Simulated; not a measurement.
BH2O2: structure from calculated spectroscopic constants

These gas-phase data were calculated for one isomer of BH2O2 at PBE0-D3(BJ)/def2-SVP (harmonic, unscaled wavenumbers; equilibrium rotational constants with average atomic masses):

- rotational constants: 73.35, 10.64, 9.294 GHz
- all wavenumbers above 1500 cm⁻¹: 3895, 2517

Candidates:

(1) `[O]BO`, a doublet
(2) `O[B]O`, a doublet

Which candidate do the data belong to?

Candidate (1). The band at 2517 cm⁻¹ lies where the B–H stretch is expected; (2) has no mode between 2350 and 2900 cm⁻¹.

The same quantities for all candidates:

|  | rotational constants (GHz) | wavenumbers above 1500 cm⁻¹ | E above the lowest, PBE0-D3(BJ)/def2-SVP (kcal/mol) |
| --- | --- | --- | --- |
| (1) | 73.35, 10.64, 9.294 | 3895, 2517 | 6.1 |
| (2) | 107.5, 10.13, 9.258 | 3932, 3781 | 0.0 |

Harmonic stretches to hydrogen usually lie a few per cent above observed fundamentals. Each candidate is one conformer. Open shells are spin-unrestricted. Programs: an electronic-structure code.

Cost: 4 timed runs behind this (inputs of 5 atoms) needed 9.3 to 25 s of wall time each, on one thread of Arm Neoverse V2. The hosts were shared, so the times are rough. The program was a development build.
